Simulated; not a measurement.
**Molecular dynamics of BFH3N**

Input file:

```yaml
crystal:
  periodic: [false, false, false]
  atoms:
    - { symbol: B, position_ang: [0.159389, 0.319793, -0.613693] }
    - { symbol: F, position_ang: [0.567905, -0.382647, 1.184908] }
    - { symbol: H, position_ang: [1.146189, 0.116707, 0.417919] }
    - { symbol: "N", position_ang: [-1.168052, 0.05274, -0.797887] }
    - { symbol: H, position_ang: [-1.726544, -0.414602, -0.089709] }
    - { symbol: H, position_ang: [-1.656986, 0.30801, -1.647839] }
basis:
  gaussian: { orbitals: def2-SVP }
hamiltonian:
  xc: pbe0
  dispersion: d4
md:
  timestep: 0.5
  n_steps: 200
  ensemble: nve
  temperature: 100.0
  initial_velocities: maxwell_boltzmann
  seed: 3623
```

Command:

```bash
$ dft run input.yaml --threads 1 --pin off --max-ram 2048MiB --backend cpu --events-out ev --progress --plain --runs-dir out
```

It starts at the highest image of a converged band. Of that band: Neighbouring images differ by up to 2.5 eV, so the band resolves the path poorly. A vibrational analysis at the climbing image gives one clearly imaginary mode, 721i cm⁻¹: a first-order saddle point.

Output, in part (one step line in 4, the closing report, with atoms numbered from 0):

```
md step     0: t =     0.00 fs  T =   100.0 K  F+E_penalty+E_count = -4921.00815958 eV  E_kin = 0.051704 eV  conserved = -4920.95645558 eV  (23 SCF iters)
md step     4: t =     2.00 fs  T =    65.6 K  F+E_penalty+E_count = -4920.99001869 eV  E_kin = 0.033926 eV  conserved = -4920.95609228 eV  (22 SCF iters)
md step     8: t =     4.00 fs  T =    56.3 K  F+E_penalty+E_count = -4920.98542449 eV  E_kin = 0.029099 eV  conserved = -4920.95632527 eV  (23 SCF iters)
md step    12: t =     6.00 fs  T =    30.7 K  F+E_penalty+E_count = -4920.97193928 eV  E_kin = 0.015871 eV  conserved = -4920.95606783 eV  (23 SCF iters)
md step    16: t =     8.00 fs  T =    54.9 K  F+E_penalty+E_count = -4920.98463944 eV  E_kin = 0.028377 eV  conserved = -4920.95626287 eV  (23 SCF iters)
md step    20: t =    10.00 fs  T =    74.1 K  F+E_penalty+E_count = -4920.99458652 eV  E_kin = 0.038333 eV  conserved = -4920.95625341 eV  (24 SCF iters)
md step    24: t =    12.00 fs  T =    82.2 K  F+E_penalty+E_count = -4920.99870153 eV  E_kin = 0.042509 eV  conserved = -4920.95619223 eV  (22 SCF iters)
md step    28: t =    14.00 fs  T =    93.4 K  F+E_penalty+E_count = -4921.00460659 eV  E_kin = 0.048277 eV  conserved = -4920.95632922 eV  (24 SCF iters)
md step    32: t =    16.00 fs  T =    78.0 K  F+E_penalty+E_count = -4920.99637964 eV  E_kin = 0.040307 eV  conserved = -4920.95607263 eV  (22 SCF iters)
md step    36: t =    18.00 fs  T =   101.7 K  F+E_penalty+E_count = -4921.00894309 eV  E_kin = 0.052577 eV  conserved = -4920.95636596 eV  (24 SCF iters)
md step    40: t =    20.00 fs  T =    97.2 K  F+E_penalty+E_count = -4921.00630496 eV  E_kin = 0.050250 eV  conserved = -4920.95605452 eV  (22 SCF iters)
md step    44: t =    22.00 fs  T =   134.8 K  F+E_penalty+E_count = -4921.02608749 eV  E_kin = 0.069685 eV  conserved = -4920.95640215 eV  (22 SCF iters)
md step    48: t =    24.00 fs  T =   126.7 K  F+E_penalty+E_count = -4921.02161231 eV  E_kin = 0.065511 eV  conserved = -4920.95610170 eV  (22 SCF iters)
md step    52: t =    26.00 fs  T =   148.1 K  F+E_penalty+E_count = -4921.03284782 eV  E_kin = 0.076548 eV  conserved = -4920.95629940 eV  (22 SCF iters)
md step    56: t =    28.00 fs  T =   152.6 K  F+E_penalty+E_count = -4921.03509460 eV  E_kin = 0.078903 eV  conserved = -4920.95619206 eV  (22 SCF iters)
md step    60: t =    30.00 fs  T =   168.5 K  F+E_penalty+E_count = -4921.04329280 eV  E_kin = 0.087117 eV  conserved = -4920.95617550 eV  (22 SCF iters)
md step    64: t =    32.00 fs  T =   198.1 K  F+E_penalty+E_count = -4921.05877483 eV  E_kin = 0.102440 eV  conserved = -4920.95633480 eV  (26 SCF iters)
md step    68: t =    34.00 fs  T =   201.4 K  F+E_penalty+E_count = -4921.06020315 eV  E_kin = 0.104119 eV  conserved = -4920.95608388 eV  (22 SCF iters)
md step    72: t =    36.00 fs  T =   239.2 K  F+E_penalty+E_count = -4921.08010294 eV  E_kin = 0.123692 eV  conserved = -4920.95641119 eV  (26 SCF iters)
md step    76: t =    38.00 fs  T =   230.6 K  F+E_penalty+E_count = -4921.07532540 eV  E_kin = 0.119254 eV  conserved = -4920.95607122 eV  (26 SCF iters)
md step    80: t =    40.00 fs  T =   255.5 K  F+E_penalty+E_count = -4921.08849854 eV  E_kin = 0.132101 eV  conserved = -4920.95639732 eV  (27 SCF iters)
md step    84: t =    42.00 fs  T =   234.8 K  F+E_penalty+E_count = -4921.07752756 eV  E_kin = 0.121405 eV  conserved = -4920.95612304 eV  (22 SCF iters)
md step    88: t =    44.00 fs  T =   233.5 K  F+E_penalty+E_count = -4921.07701418 eV  E_kin = 0.120722 eV  conserved = -4920.95629169 eV  (22 SCF iters)
md step    92: t =    46.00 fs  T =   218.3 K  F+E_penalty+E_count = -4921.06904115 eV  E_kin = 0.112874 eV  conserved = -4920.95616742 eV  (22 SCF iters)
md step    96: t =    48.00 fs  T =   222.6 K  F+E_penalty+E_count = -4921.07130591 eV  E_kin = 0.115100 eV  conserved = -4920.95620542 eV  (22 SCF iters)
md step   100: t =    50.00 fs  T =   235.2 K  F+E_penalty+E_count = -4921.07788479 eV  E_kin = 0.121594 eV  conserved = -4920.95629127 eV  (22 SCF iters)
md step   104: t =    52.00 fs  T =   232.1 K  F+E_penalty+E_count = -4921.07614153 eV  E_kin = 0.119985 eV  conserved = -4920.95615614 eV  (21 SCF iters)
md step   108: t =    54.00 fs  T =   241.9 K  F+E_penalty+E_count = -4921.08148066 eV  E_kin = 0.125097 eV  conserved = -4920.95638392 eV  (27 SCF iters)
md step   112: t =    56.00 fs  T =   209.4 K  F+E_penalty+E_count = -4921.06434494 eV  E_kin = 0.108280 eV  conserved = -4920.95606476 eV  (22 SCF iters)
md step   116: t =    58.00 fs  T =   214.6 K  F+E_penalty+E_count = -4921.06730340 eV  E_kin = 0.110938 eV  conserved = -4920.95636587 eV  (27 SCF iters)
md step   120: t =    60.00 fs  T =   192.6 K  F+E_penalty+E_count = -4921.05563424 eV  E_kin = 0.099574 eV  conserved = -4920.95606042 eV  (22 SCF iters)
md step   124: t =    62.00 fs  T =   211.0 K  F+E_penalty+E_count = -4921.06545289 eV  E_kin = 0.109086 eV  conserved = -4920.95636707 eV  (22 SCF iters)
md step   128: t =    64.00 fs  T =   191.2 K  F+E_penalty+E_count = -4921.05506896 eV  E_kin = 0.098881 eV  conserved = -4920.95618808 eV  (22 SCF iters)
md step   132: t =    66.00 fs  T =   175.1 K  F+E_penalty+E_count = -4921.04678720 eV  E_kin = 0.090518 eV  conserved = -4920.95626939 eV  (21 SCF iters)
md step   136: t =    68.00 fs  T =   145.9 K  F+E_penalty+E_count = -4921.03166239 eV  E_kin = 0.075429 eV  conserved = -4920.95623300 eV  (22 SCF iters)
md step   140: t =    70.00 fs  T =   119.6 K  F+E_penalty+E_count = -4921.01793207 eV  E_kin = 0.061816 eV  conserved = -4920.95611652 eV  (21 SCF iters)
md step   144: t =    72.00 fs  T =   131.1 K  F+E_penalty+E_count = -4921.02408499 eV  E_kin = 0.067776 eV  conserved = -4920.95630905 eV  (22 SCF iters)
md step   148: t =    74.00 fs  T =   124.9 K  F+E_penalty+E_count = -4921.02070712 eV  E_kin = 0.064586 eV  conserved = -4920.95612130 eV  (22 SCF iters)
md step   152: t =    76.00 fs  T =   140.2 K  F+E_penalty+E_count = -4921.02888545 eV  E_kin = 0.072493 eV  conserved = -4920.95639229 eV  (22 SCF iters)
md step   156: t =    78.00 fs  T =   109.4 K  F+E_penalty+E_count = -4921.01270292 eV  E_kin = 0.056581 eV  conserved = -4920.95612181 eV  (22 SCF iters)
md step   160: t =    80.00 fs  T =   101.0 K  F+E_penalty+E_count = -4921.00849265 eV  E_kin = 0.052209 eV  conserved = -4920.95628390 eV  (22 SCF iters)
md step   164: t =    82.00 fs  T =    84.5 K  F+E_penalty+E_count = -4920.99982524 eV  E_kin = 0.043678 eV  conserved = -4920.95614752 eV  (22 SCF iters)
md step   168: t =    84.00 fs  T =    94.0 K  F+E_penalty+E_count = -4921.00484716 eV  E_kin = 0.048620 eV  conserved = -4920.95622762 eV  (22 SCF iters)
md step   172: t =    86.00 fs  T =   103.8 K  F+E_penalty+E_count = -4921.00993789 eV  E_kin = 0.053655 eV  conserved = -4920.95628320 eV  (22 SCF iters)
md step   176: t =    88.00 fs  T =    95.5 K  F+E_penalty+E_count = -4921.00555908 eV  E_kin = 0.049363 eV  conserved = -4920.95619655 eV  (22 SCF iters)
md step   180: t =    90.00 fs  T =    91.9 K  F+E_penalty+E_count = -4921.00380592 eV  E_kin = 0.047502 eV  conserved = -4920.95630396 eV  (22 SCF iters)
md step   184: t =    92.00 fs  T =    67.1 K  F+E_penalty+E_count = -4920.99081557 eV  E_kin = 0.034698 eV  conserved = -4920.95611794 eV  (21 SCF iters)
md step   188: t =    94.00 fs  T =    73.3 K  F+E_penalty+E_count = -4920.99422282 eV  E_kin = 0.037924 eV  conserved = -4920.95629851 eV  (22 SCF iters)
md step   192: t =    96.00 fs  T =    66.0 K  F+E_penalty+E_count = -4920.99028614 eV  E_kin = 0.034143 eV  conserved = -4920.95614302 eV  (22 SCF iters)
md step   196: t =    98.00 fs  T =    78.8 K  F+E_penalty+E_count = -4920.99705310 eV  E_kin = 0.040767 eV  conserved = -4920.95628654 eV  (22 SCF iters)
md step   200: t =   100.00 fs  T =    76.5 K  F+E_penalty+E_count = -4920.99578041 eV  E_kin = 0.039569 eV  conserved = -4920.95621094 eV  (24 SCF iters)
Total energy: -4920.99580018 eV, -180.8432600858 hartree
Atom 0 at     0.035646     0.497184    -1.079914 Å, force    -0.642839    -0.368139     0.432212 eV/Å
Atom 1 at     0.742047    -0.508956     1.571204 Å, force    -0.001148     0.212642    -0.497742 eV/Å
Atom 2 at     1.046828    -0.077407     0.791208 Å, force     0.023643    -0.088888     0.234127 eV/Å
Atom 3 at    -1.286483     0.101838    -0.981932 Å, force     0.241452     0.520379    -0.870042 eV/Å
Atom 4 at    -1.571608    -0.407943    -0.151904 Å, force    -0.115605    -0.100364     0.149906 eV/Å
Atom 5 at    -2.021973     0.291444    -1.682377 Å, force     0.494497    -0.175631     0.551539 eV/Å
Dipole moment:    -0.761598    -0.033966    -0.360999 e Å
```

The run went to its last step. The conserved energy stayed within 0.075 meV per atom of its start (net change 0.041 meV per atom), so the integration is sound. The kinetic energy rose, since the run started high on the potential surface and went downhill. It ends in pieces (BH2N + FH), so much of that is their flight and rotation, not heat. A run of 0.1 ps of so small a system gives no equilibrium averages. The orbitals stay closed-shell, which can raise the energy where a bond breaks towards radicals; this wasn't checked here.

Between its relaxed ends the band would form F2–H3 and break B1–F2, B1–H3. These pairs go: F2–H3 1.08 → 0.94 Å, B1–F2 1.97 → 2.92 Å, B1–H3 1.44 → 2.20 Å. In the last frame they stand as after the step (other bonds may differ from the relaxed reactants and products). It ends as BH2N + FH. Pairs count as bonded within 1.25 times the sum of covalent radii (0.12 Å more for H–H).

Last frame:

```xyz
6
Properties=species:S:1:pos:R:3
B 0.036 0.497 -1.080
F 0.742 -0.509 1.571
H 1.047 -0.077 0.791
N -1.286 0.102 -0.982
H -1.572 -0.408 -0.152
H -2.022 0.291 -1.682
```

Run time: 3.9 min on 1 thread of Arm Neoverse V1, with other jobs on the host, peak memory 0.099 GiB.
